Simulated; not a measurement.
# [AlH4]− (SMILES [H][Al-]([H])([H])[H]): levels of theory compared

Aim: a comparison of 6 runs (UHF/3-21G, BLYP/6-31G, UPBE0/6-31G, revPBE/6-31G, RPA@PBE/6-31G, MP2/3-21G) of [AlH4]−. 

The calculation is run with an electronic-structure code.

## 1. The system as given

The species is [AlH4]− (5 atoms), meant as a singlet with charge -1. SMILES: `[H][Al-]([H])([H])[H]`. The H2–Al1 distance was set to 2.034 Å, away from the relaxed value.

Bond lengths: Al1–H3 1.628 Å, Al1–H4 1.628 Å, Al1–H5 1.628 Å. Angles: H3–Al1–H4 109.3°, H3–Al1–H5 109.5°, H4–Al1–H5 109.6°.

## 2. The energy at UHF/3-21G (run 1)

Input file molecule.yaml:

```yaml
crystal:
  periodic: [false, false, false]
  atoms:
    - symbol: Al
      position_ang: [-0.005028, 0.003480, -0.406824]
    - symbol: H
      position_ang: [0.012860, -0.019320, 1.627070]
    - symbol: H
      position_ang: [1.526462, 0.017560, -0.959694]
    - symbol: H
      position_ang: [-0.777488, 1.338680, -0.926954]
    - symbol: H
      position_ang: [-0.771118, -1.322160, -0.960864]
basis:
  gaussian:
    orbitals: 3-21G.json
total_charge: -1
magnetization:
  spin_polarized: true
hamiltonian:
  xc: hf
accuracy: high
```

The basis set 3-21G is read from a file made from the Basis Set Exchange's data (not shown).

Started as:

```bash
$ dft run molecule.yaml --threads 1 --pin off --max-ram 2610MiB --events-out events.jsonl --progress --plain --runs-dir runs
```

The program printed:

```text
Warning: RAYON_NUM_THREADS=1 ignored (pool sized by the plan → 1); use --threads N
Functional definition: HF
  name "HF"
  exchange = exact_x
  correlation = 0
422 factors; integrals over basis functions are off by at most 3.1e-9 eV
mean field evaluation 1: about -6608.1736 eV, gradient 5.5e0 eV
mean field evaluation 2: about -6608.1761 eV, gradient 5.5e0 eV
mean field evaluation 4: about -6608.5572 eV, gradient 1.9e-1 eV
mean field evaluation 8: about -6608.5582 eV, gradient 3.1e-5 eV
mean field -6608.55815991 eV, -242.8600329351 hartree, gradient 9.4e-8 eV, S^2 0.000000; 0 other end points of the search recorded, 0 dependent functions left out
reference -6608.55815991 eV, -242.8600329351 hartree; 9, 9 occupied and 12, 12 virtual orbitals, 422 factors
Total energy: -6608.55815991 eV, -242.8600329351 hartree
```

Wall time 0.12 s (1 thread of Arm Neoverse V1, shared host).

## 3. A single-point energy at BLYP/6-31G (run 2)

Input file run.yaml:

```yaml
crystal:
  periodic: [false, false, false]
  atoms:
    - {symbol: Al, position_ang: [-0.005028, 0.003480, -0.406824]}
    - {symbol: H, position_ang: [0.012860, -0.019320, 1.627070]}
    - {symbol: H, position_ang: [1.526462, 0.017560, -0.959694]}
    - {symbol: H, position_ang: [-0.777488, 1.338680, -0.926954]}
    - {symbol: H, position_ang: [-0.771118, -1.322160, -0.960864]}
basis:
  gaussian:
    orbitals: 6-31G
accuracy: high
total_charge: -1
hamiltonian:
  xc: {name: BLYP}
```

Started as:

```bash
$ dft run run.yaml --threads 1 --pin off --max-ram 2610MiB --events-out events.jsonl --progress --plain --runs-dir runs
```

The program printed:

```text
Warning: RAYON_NUM_THREADS=1 ignored (pool sized by the plan → 1); use --threads N
Functional definition: BLYP
  name "BLYP"
  parameter beta = 0.0042
  parameter a = 0.04918
  parameter b = 0.132
  parameter c = 0.2533
  parameter d = 0.349
  exchange = b88_x(beta = beta)
  correlation = lyp_c(a = a, b = b, c = c, d = d)
482 factors; integrals over basis functions are off by at most 2.7e-9 eV
mean field evaluation 1: about -6659.7406 eV, gradient 1.4e1 eV
mean field evaluation 2: about -6659.9590 eV, gradient 1.1e1 eV
mean field evaluation 4: about -6660.5732 eV, gradient 2.8e-1 eV
mean field evaluation 8: about -6660.5717 eV, gradient 3.7e-3 eV
mean field evaluation 16: about -6660.5717 eV, gradient 2.2e-8 eV
mean field -6660.57170062 eV, -244.7714953002 hartree, gradient 2.2e-8 eV, S^2 0.000000; 0 other end points of the search recorded, 0 dependent functions left out
reference -6660.57175146 eV, -244.7714971683 hartree; 9, 9 occupied and 12, 12 virtual orbitals, 482 factors
Total energy: -6660.57175146 eV, -244.7714971683 hartree
```

Wall time 1.1 s (1 thread of Arm Neoverse V1, shared host).

Runs 3 to 5 aren't shown in full; the table further down has their settings and results.

## 4. A single-point energy at MP2/3-21G (run 6)

Edit run.yaml of step 3 so:

```diff
@@ -10,6 +10,7 @@
   gaussian:
-    orbitals: 6-31G
+    orbitals: 3-21G.json
+total_charge: -1
+correlation:
+  method: mp2
+  frozen_orbitals: {Al: 5, H: 0}
 accuracy: high
-total_charge: -1
-hamiltonian:
-  xc: {name: BLYP}
```

The basis set 3-21G is read from a file made from the Basis Set Exchange's data (not shown).

Started as:

```bash
$ dft run run.yaml --threads 1 --pin off --max-ram 2610MiB --events-out events.jsonl --progress --plain --runs-dir runs
```

The program printed:

```text
Warning: RAYON_NUM_THREADS=1 ignored (pool sized by the plan → 1); use --threads N
[... 4 set-up lines as earlier in the session ...]
422 factors; integrals over basis functions are off by at most 3.1e-9 eV
mean field evaluation 1: about -6608.1736 eV, gradient 7.8e0 eV
mean field evaluation 2: about -6608.1761 eV, gradient 7.8e0 eV
mean field evaluation 4: about -6608.5573 eV, gradient 2.7e-1 eV
mean field evaluation 8: about -6608.5582 eV, gradient 5.9e-4 eV
mean field -6608.55815991 eV, -242.8600329351 hartree, gradient 5.7e-9 eV, S^2 0.000000; 0 other end points of the search recorded, 0 dependent functions left out
5 core orbitals not correlated: weight in the atoms' cores, before any rotation towards them, 1.000 or more for the frozen orbitals, at most 0.000 for the correlated occupied ones
reference -6608.55815991 eV, -242.8600329351 hartree; 4, 4 occupied and 12, 12 virtual orbitals, 422 factors
second order -1.48985108 eV of doubles, -0.00000000 eV of singles
Total energy: -6610.04801099 eV, -242.9147839525 hartree
```

Run time: 0.12 s. Hardware: 1 thread of Arm Neoverse V1, shared host.

## 5. Overview of the runs

| run | level | frozen core orbitals | energy (Eh) | wall time |
| --- | --- | --- | --- | --- |
| 1 | UHF/3-21G | – | -242.860033 | 0.12 s |
| 2 | BLYP/6-31G | – | -244.771497 | 1.1 s |
| 3 | UPBE0/6-31G | – | -244.660611 | 2.2 s |
| 4 | revPBE/6-31G | – | -244.733028 | 1 s |
| 5 | RPA@PBE/6-31G | 5 | -244.296148 | 1.4 s |
| 6 | MP2/3-21G | 5 | -242.914784 | 0.12 s |

## 6. Results

```
                                          quantity          value
                               run 6: total energy  -242.91478 Eh
run 6: correlation energy (5 core orbitals frozen)      -54.8 mEh
```

**Reading.** Totals of different functionals can't be ranked against each other. All runs together took 6 s, the longest 2.2 s.
